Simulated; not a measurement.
`CC(O)(F)F` + `C=N` → `C=NC(C)(O)F` + H–F at 600 K and 1 bar (substitution at a C–F bond).

Computed with an electronic-structure code on PBE0-D4/def2-TZVP structures; ΔE is electronic, products minus reactants. CCSD(T)/CBS adds triple-zeta CCSD(T) − MP2 to the extrapolated MP2 energy (def2 sets, frozen cores). This one scheme is used for every species. Each species was taken in one conformer, which may not be the lowest.

```
      species  CCSD(T)/CBS energy (Eh)  H − E (kJ/mol)  S (J/(mol·K))
  `CC(O)(F)F`               -353.28821           219.2          375.8
        `C=N`                -94.52360           129.6          259.4
`C=NC(C)(O)F`               -347.41543           308.1          424.3
          H–F               -100.39570            42.3          194.0
```

H − E and S are ideal-gas, rigid-rotor, harmonic terms from PBE0-D4/def2-TZVP, for one conformer and one mirror image of each species. 1 Eh = 2625.50 kJ/mol, R = 8.31446 J/(mol·K).

Problem. By hand: ΔE, ΔH, ΔS and ΔG.

Solution. ΔE = (-347.41543) + (-100.39570) − (-353.28821) − (-94.52360) = 0.00068 Eh = 1.8 kJ/mol. Δ(H − E) = 308.1 + 42.3 − 219.2 − 129.6 = 1.6, so ΔH = 3.4 kJ/mol. ΔS = 424.3 + 194.0 − 375.8 − 259.4 = -16.9 J/(mol·K). ΔG = 3.4 − 600 × (-16.9)/1000 = 13.5 kJ/mol.

Problem. By hand: the equilibrium constant, and the temperature at which ΔG would vanish if ΔH and ΔS stayed fixed.

Solution. log₁₀ K = −ΔG/(RT ln 10) = -1.2. ΔH and −TΔS have one sign here, so there is no such temperature. One of them is within its doubt of zero, so this could turn.

TΔS isn't small against ΔH here. A doubt of 5 kJ/mol in ΔE shifts log₁₀ K by 0.4 here. Other conformers and mirror images would add mixing entropy, several J/(mol·K) or more a flexible species. These are equilibria of isolated gas molecules and say nothing of rates. Largest T1 diagnostic: 0.012 (customary marks: 0.02 for closed shells, 0.045 for open ones).

Wall-clock times of runs on species here (2 to 12 atoms): PBE0-D4/def2-TZVP relaxation (4 runs), 0.76 to 34 s each; PBE0-D4/def2-TZVP vibrational analysis (4 runs), 1.2 s to 2.6 min each. They ran on 2 to 4 threads of Arm Neoverse V1 (where recorded). Some hosts were shared, so the times are rough. The program was a development build.
